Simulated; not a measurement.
C2H3ClO can be A, `C=C(O)Cl`, or B, `ClC1CO1`.

Program: an electronic-structure code. Geometries: PBE0-D4/def2-TZVP. ΔE: electronic, gas phase. CBS: MP2 limit from def2 TZ/QZ plus the TZ coupled-cluster correction, frozen cores. Functionals use def2-TZVPP. B3LYP here is the variant with VWN-RPA as its local correlation; programs differ in this. One conformer a species, not always the lowest.

A:

```xyz
7

C    -0.9085    0.0830    0.0415
C     0.4033    0.1541    0.2269
O     1.3622   -0.4563   -0.4892
Cl    1.1057    1.0913    1.4824
H    -1.5867    0.6207    0.6845
H    -1.3173   -0.5187   -0.7615
H     0.9413   -0.9741   -1.1847
```

B:

```xyz
7

Cl    0.579    0.615   -1.937
C    -0.269   -0.133   -0.595
C     0.245   -0.007    0.757
O    -0.904    0.711    0.299
H    -0.827   -1.001   -0.930
H     1.131    0.600    0.916
H     0.046   -0.784    1.489
```

Q: Which isomer does CCSD(T)/CBS put lower? Give the gap. (Best estimate.)

A: the program gave: A, by 15.0 kcal/mol.

Q: Give E(B) − E(A) in kcal/mol with B3LYP, MP2/def2-TZVPP, ωB97M-V, BLYP-D4, B2PLYP, PBE-D4, HF/def2-TZVPP. (An estimate is asked.)

A: The calculation gave: B3LYP 15.8, MP2/def2-TZVPP 13.8, ωB97M-V 14.1, BLYP-D4 16.5, B2PLYP 15.2, PBE-D4 13.2, HF/def2-TZVPP 15.9. None reverses the order clearly.

Q: Does the order hold for the free energy at 298.15 K (harmonic terms from PBE0-D4)? (An estimate is asked.)

A: Computed: Yes: G(B) − G(A) = +16.0 kcal/mol, for one conformer each.

Largest T1 diagnostic: 0.011.

At CCSD(T), def2-SVP lies −0.9 kcal/mol from the extrapolated value and def2-TZVPP −0.6 kcal/mol. In def2-TZVPP, CCSD(T) changes the Hartree–Fock value by −1.5 kcal/mol (the triples alone add +0.1 kcal/mol) and MP2 changes it by −2.1 kcal/mol.

Wall-clock times of runs on species here (7 atoms): BLYP-D4/def2-TZVPP single point (2 runs), 0.95 to 1.1 s each; PBE-D4/def2-TZVPP single point (2 runs), 1.2 to 1.3 s each; PBE0-D4/def2-TZVPP single point (2 runs), 1.4 to 1.5 s each; wB97M-V/def2-TZVPP single point (2 runs), 4.2 to 4.8 s each; PBE0-D4/def2-TZVP relaxation (2 runs), 10 to 11 s each; PBE0-D4/def2-TZVP vibrational analysis (2 runs), 44 to 45 s each. They ran on 2 to 4 threads of Intel Xeon Platinum 8559C (where recorded). Some hosts were shared, so the times are rough. The program was a development build.
